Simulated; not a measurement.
bcc K, treated with PBE (plane waves, PAW).

Run with plane-wave cutoff 520 eV, 18×18×18 k mesh, Fermi–Dirac smearing of 0.07 eV (set automatically), scalar-relativistic PAW data made under PBE.

Computed at the level's own relaxed cell.

Hill averages of the elastic tensor: K = 3.6 GPa, G = 1.2 GPa. Volume 73.599 Å³/atom, mean atomic mass 39.098 u.

### Question
Work out the density, the sound velocities of a polycrystal and the elastic Debye temperature at this level.

### Answer
ρ = 1.66054 × 39.098/73.599 = 0.882 g/cm³. v_l = √[(K + 4G/3)/ρ] = 2.428 km/s and v_t = √(G/ρ) = 1.166 km/s. The mean follows from 3/v_m³ = 1/v_l³ + 2/v_t³: v_m = 1.311 km/s. Θ_D = (ħ/k_B) v_m (6π²/V)^(1/3) = 76.38 K Å s/km × 1.311 × 0.9301 Å⁻¹ = 93 K, counting all atoms of the cell.
